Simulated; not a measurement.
# C5H6O: the cost of one run

Computed with an electronic-structure code (the levels named in each step, unless a step's input says otherwise).

**1. The structure to begin with**

Bond lengths: C1–C2 1.488 Å, C2–C3 1.423 Å, C3–C4 1.358 Å, C4–O5 1.343 Å, C2–C6 1.362 Å, O5–C6 1.347 Å, C1–H7 1.087 Å, C1–H8 1.090 Å, C1–H9 1.088 Å, C3–H10 1.071 Å, C4–H11 1.072 Å, C6–H12 1.072 Å. Angles (14 of 19 angles, heavy atoms first): C1–C2–C3 126.7°, C1–C2–C6 128.1°, C3–C2–C6 105.2°, C2–C3–C4 106.2°, C3–C4–O5 110.7°, C4–O5–C6 106.8°, C2–C6–O5 111.0°, C2–C1–H7 110.4°, C2–C1–H8 110.3°, C2–C1–H9 110.4°, C2–C3–H10 126.6°, C4–C3–H10 127.1°, C3–C4–H11 132.0°, O5–C4–H11 117.3°.

Structure file:

```xyz
12

C    -2.2101   -0.2701   -0.0479
C    -0.7321   -0.0964   -0.0167
C     0.2484   -1.1179   -0.1591
C     1.4551   -0.5012   -0.0655
O     1.3001    0.8190    0.1229
C    -0.0252    1.0562    0.1507
H    -2.7070    0.6859    0.0954
H    -2.5223   -0.6893   -1.0046
H    -2.5287   -0.9532    0.7373
H     0.0660   -2.1624   -0.3086
H     2.4580   -0.8766   -0.1163
H    -0.3407    2.0707    0.2947
```

**2. A rough first relaxation, PBE-D4/def2-SVP**

This run stands in another session on the same molecule. It ended at:

```xyz
12

C    -2.2260   -0.2675   -0.0481
C    -0.7375   -0.1023   -0.0178
C     0.2613   -1.1338   -0.1621
C     1.4816   -0.5109   -0.0674
O     1.3188    0.8275    0.1245
C    -0.0251    1.0643    0.1531
H    -2.7438    0.7010    0.0933
H    -2.5684   -0.6943   -1.0141
H    -2.5753   -0.9557    0.7500
H     0.0854   -2.2047   -0.3168
H     2.5163   -0.8657   -0.1142
H    -0.3259    2.1068    0.3020
```

**3. Relaxation, HF/STO-3G**

Input file input.yaml:

```yaml
crystal:
  periodic: [false, false, false]
  atoms:
    - { symbol: C, position_ang: [-2.22598684, -0.26751755, -0.04809009] }
    - { symbol: C, position_ang: [-0.73748067, -0.10233113, -0.01776928] }
    - { symbol: C, position_ang: [0.26128323, -1.1338032, -0.16208014] }
    - { symbol: C, position_ang: [1.48160675, -0.51087026, -0.06744447] }
    - { symbol: O, position_ang: [1.31877211, 0.82748346, 0.12450796] }
    - { symbol: C, position_ang: [-0.02511577, 1.0643285, 0.15309535] }
    - { symbol: H, position_ang: [-2.74375862, 0.70098949, 0.09332844] }
    - { symbol: H, position_ang: [-2.56842841, -0.6942641, -1.014147] }
    - { symbol: H, position_ang: [-2.57534754, -0.95566694, 0.75001352] }
    - { symbol: H, position_ang: [0.08540586, -2.20470617, -0.31681819] }
    - { symbol: H, position_ang: [2.51632932, -0.86572751, -0.11424859] }
    - { symbol: H, position_ang: [-0.32589941, 2.10675541, 0.30196249] }
basis:
  gaussian: { orbitals: STO-3G }
hamiltonian:
  xc: hf
relax:
  f_tol: 0.002
  max_steps: 150
```

Started as:

```sh
$ dft run input.yaml --threads 4 --pin off --max-ram 10240MiB --backend cpu --events-out ev --progress --plain --runs-dir out
```

What time and memory should one allow on 4 threads of Intel Xeon Platinum 8488C (Sapphire Rapids), shared host?

About 2.1 s, with a peak of 0.11 GiB.
